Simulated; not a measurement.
The molecule F2, closed-shell singlet (the spin of the measured ground state).

The constants come from a fifth-degree fit in 1/R (seven points, main isotopes). Runs in def2 and cc sets follow the lowest solution found near the PBE0 minimum. The singlet is held restricted.

Correlated levels freeze the cores.

The values were computed with an electronic-structure code. Each number belongs to the level named beside it.

Energies at CCSD/def2-TZVPP:

| R (Å) | E (hartree) |
|---|---|
| 1.279353 | -199.27658532 |
| 1.313744 | -199.28278808 |
| 1.345384 | -199.28618676 |
| 1.381151 | -199.28786719 |
| 1.416917 | -199.28770673 |
| 1.458187 | -199.28574595 |
| 1.506335 | -199.28168206 |

Question: With a reduced mass of 9.4992 u, find the minimum, the force constant and the constants.

Answer: A fifth-degree polynomial in 1/R puts the minimum at r_e = 1.3952 Å with force constant 570 N/m. Then ω_e = (1/2πc)√(k/μ) = 1009 cm⁻¹ and B_e = h/(8π²cμr_e²) = 0.9117 cm⁻¹; the cubic and quartic terms give α_e = 0.010 and ω_e x_e = 9.1 cm⁻¹.

Doubts at one or more of the structures used: a restricted determinant that unrestricted orbitals would lower (CCSD/def2-TZVPP).
